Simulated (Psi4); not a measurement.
**PBE0/cc-pVDZ run of Si2H5Cl (SMILES [SiH3][SiH2]Cl)**

Aim: the energy change on altering one bond length of Si2H5Cl at PBE0/cc-pVDZ, from 2 runs. 

The results are computed with Psi4 1.11.

1 further run of the same task is left out (set aside as unsound or not needed).

## (1) The molecule

Si2H5Cl: 8 atoms, total charge 0, spin state singlet. As SMILES, `[SiH3][SiH2]Cl`. Geometry: relaxed at PBE0-D4/def2-TZVP.

Bond lengths: Si1–Si2 2.338 Å, Si2–Cl3 2.065 Å, Si1–H4 1.488 Å, Si1–H5 1.486 Å, Si1–H6 1.486 Å, Si2–H7 1.485 Å, Si2–H8 1.485 Å. Some angles: Si1–Si2–Cl3 108.7°, Si1–Si2–H7 111.9°, Si1–Si2–H8 111.8°, Cl3–Si2–H7 107.7°, Cl3–Si2–H8 107.7°, Si2–Si1–H4 109.6°, Si2–Si1–H5 109.6°, Si2–Si1–H6 109.6°, H7–Si2–H8 108.8°, H4–Si1–H5 109.3°.

## (2) The energy at PBE0/cc-pVDZ

job.py

```python
import psi4

psi4.set_memory(2200000000)
psi4.set_num_threads(1)
psi4.set_output_file('psi4.out', False)

molecule = psi4.geometry("""
0 1
Si    -0.706500     0.881800    -0.390300
Si     0.573400    -0.938800     0.325900
Cl     2.431600    -0.252900     0.908000
H     -2.053000     0.410100    -0.813000
H     -0.034300     1.540700    -1.540000
H     -0.854500     1.855700     0.722100
H     -0.041800    -1.622800     1.491400
H      0.777200    -1.930900    -0.759900
symmetry c1
no_reorient
no_com
""")

options = {'basis': 'cc-pVDZ', 'puream': True, 'e_convergence': 1e-09, 'd_convergence': 1e-08, 'scf_type': 'pk', 'dft_radial_points': 99, 'dft_spherical_points': 590}
psi4.set_options(options)

e, wfn = psi4.energy('pbe0', return_wfn=True)
psi4.oeprop(wfn, 'MAYER_INDICES', 'WIBERG_LOWDIN_INDICES', 'LOWDIN_CHARGES', title='PBE0')
print(f'total energy {e:.8f} hartree = {e * 27.211386:.5f} eV')
```

On the command line:

```console
$ python job.py
```

psi4.out, shortened:

```text
[...]
  Running in c1 symmetry.
[...]
  Nuclear repulsion =  191.508261788930213
[...]
  Multiplicity = 1
[...]
  Nalpha       = 25
  Nbeta        = 25
[...]
    Number of basis functions: 79
[...]
   @RKS iter   1: -1041.78540107919139   -3.05133e-01   2.85036e-03 DIIS/ADIIS
[...]
   @RKS iter  10: -1041.82339463106041   -5.68434e-12   2.38736e-09 DIIS
[...]
    Orbital Energies [Eh]
    ---------------------
    Doubly Occupied:
       1A   -101.708708     2A    -66.302743     3A    -66.267676
       4A     -9.526676     5A     -7.258977     6A     -7.252665
       7A     -7.252654     8A     -5.372605     9A     -5.342169
      10A     -3.708570    11A     -3.704891    12A     -3.704830
      13A     -3.675648    14A     -3.675456    15A     -3.675354
      16A     -0.849652    17A     -0.591619    18A     -0.528992
      19A     -0.407161    20A     -0.401098    21A     -0.372034
      22A     -0.366111    23A     -0.362908    24A     -0.326151
      25A     -0.299974
[...]
  @RKS Final Energy: -1041.82339463106041
   => Energetics <=
    Nuclear Repulsion Energy =            191.5082617889302128
    One-Electron Energy =               -1822.5352158532086833
    Two-Electron Energy =                 643.2599730445390378
    DFT Exchange-Correlation Energy =     -54.0564136113208846
    Empirical Dispersion Energy =           0.0000000000000000
    VV10 Nonlocal Energy =                  0.0000000000000000
    Total Energy =                      -1041.8233946310604097
[...]
 Multipole Moments:
 ------------------------------------------------------------------------------------
     Multipole            Electronic (a.u.)      Nuclear  (a.u.)        Total (a.u.)
 ------------------------------------------------------------------------------------
 L = 1.  Multiply by 2.5417464519 to convert [e a0] to [Debye]
 Dipole X            :        -70.9774458           70.4251794           -0.5522664
 Dipole Y            :          9.0578884           -9.1547782           -0.0968899
 Dipole Z            :        -25.9537216           25.7664157           -0.1873059
 Magnitude           :                                                    0.5911593
[...]
```

Standard output:

```text
total energy -1041.82339463 hartree = -28349.45854 eV
```

It took 35 s on 1 thread of Intel Xeon Platinum 8259CL at 2.50GHz (Skylake/Cascade Lake), shared host; peak memory 1.3 GiB.

## (3) The distorted shape at the same level

run_ase.py

```python
import numpy as np
from ase.calculators.psi4 import Psi4
from ase import Atoms

mol = Atoms(['Si', 'Si', 'Cl', 'H', 'H', 'H', 'H', 'H'], positions=[
    [-0.614201, 0.984421, -0.565162],
    [0.665699, -0.836179, 0.151038],
    [2.523899, -0.150279, 0.733138],
    [-1.960701, 0.512721, -0.987862],
    [0.057999, 1.643321, -1.714862],
    [-0.762201, 1.958321, 0.547238],
    [-0.041800, -1.622800, 1.491400],
    [0.869499, -1.828279, -0.934762],
])
calc = Psi4(atoms=mol, method='pbe0', basis='cc-pVDZ', memory='2200MB', num_threads=1, charge=0, multiplicity=1, label='clh5si2', reference='rks')
calc.psi4.set_options({'puream': True, 'e_convergence': 1e-09, 'd_convergence': 1e-08, 'scf_type': 'pk', 'dft_radial_points': 99, 'dft_spherical_points': 590})
mol.calc = calc

print(f'energy: {mol.get_potential_energy():.6f} eV')
```

On the command line:

```console
$ python run_ase.py
```

clh5si2.dat, shortened:

```text
[...]
  Running in c1 symmetry.
[...]
  Nuclear repulsion =  190.542387111426137
[...]
  Multiplicity = 1
[...]
  Nalpha       = 25
  Nbeta        = 25
[...]
    Number of basis functions: 79
[...]
   @RKS iter   1: -1041.77468591072488   -3.46987e-01   2.84422e-03 ADIIS/DIIS
[...]
   @RKS iter  10: -1041.81272286461444   -7.04858e-12   3.20579e-09 DIIS
[...]
    Orbital Energies [Eh]
    ---------------------
    Doubly Occupied:
       1A   -101.711704     2A    -66.316370     3A    -66.270284
       4A     -9.529615     5A     -7.261940     6A     -7.255625
       7A     -7.255549     8A     -5.382359     9A     -5.344673
      10A     -3.718396    11A     -3.715018    12A     -3.714647
      13A     -3.678227    14A     -3.677926    15A     -3.677827
      16A     -0.852105    17A     -0.590281    18A     -0.523994
      19A     -0.408286    20A     -0.391167    21A     -0.373729
      22A     -0.366459    23A     -0.363843    24A     -0.322601
      25A     -0.300164
[...]
  @RKS Final Energy: -1041.81272286461444
   => Energetics <=
    Nuclear Repulsion Energy =            190.5423871114261374
    One-Electron Energy =               -1820.4726409524434985
    Two-Electron Energy =                 642.1371890269246023
    DFT Exchange-Correlation Energy =     -54.0196580505216275
    Empirical Dispersion Energy =           0.0000000000000000
    VV10 Nonlocal Energy =                  0.0000000000000000
    Total Energy =                      -1041.8127228646144431
[...]
 Multipole Moments:
 ------------------------------------------------------------------------------------
     Multipole            Electronic (a.u.)      Nuclear  (a.u.)        Total (a.u.)
 ------------------------------------------------------------------------------------
 L = 1.  Multiply by 2.5417464519 to convert [e a0] to [Debye]
 Dipole X            :          7.0206487           -7.5245266           -0.5038779
 Dipole Y            :         -0.7999787            0.7800758           -0.0199029
 Dipole Z            :          2.3934613           -2.6736513           -0.2801900
 Magnitude           :                                                    0.5768843
[...]
```

On the terminal:

```text
energy: -28349.168167 eV
```

Wall time 36 s (1 thread of Intel Xeon Platinum 8259CL at 2.50GHz (Skylake/Cascade Lake), shared host); peak memory 1.3 GiB.

## (4) Outcome

Level: PBE0/cc-pVDZ.

```
                                                          quantity           value
                                         first shape: total energy  -1041.82339 Eh
                                        first shape: dipole moment          1.50 D
                                          first shape: HOMO energy        -8.16 eV
                                          first shape: LUMO energy        -0.35 eV
                                        first shape: HOMO–LUMO gap         7.81 eV
                                     distorted shape: total energy  -1041.81272 Eh
                                    distorted shape: dipole moment          1.47 D
                                      distorted shape: HOMO energy        -8.17 eV
                                      distorted shape: LUMO energy        -0.38 eV
                                    distorted shape: HOMO–LUMO gap         7.78 eV
energy change with the Si2–H7 bond stretched from 1.485 to 1.708 Å        0.290 eV
```

**Reading.** With the Si2–H7 bond stretched from 1.485 to 1.708 Å the energy rises by 0.29 eV (6.7 kcal/mol). The first shape isn't relaxed at this level, so the change isn't measured from a minimum.
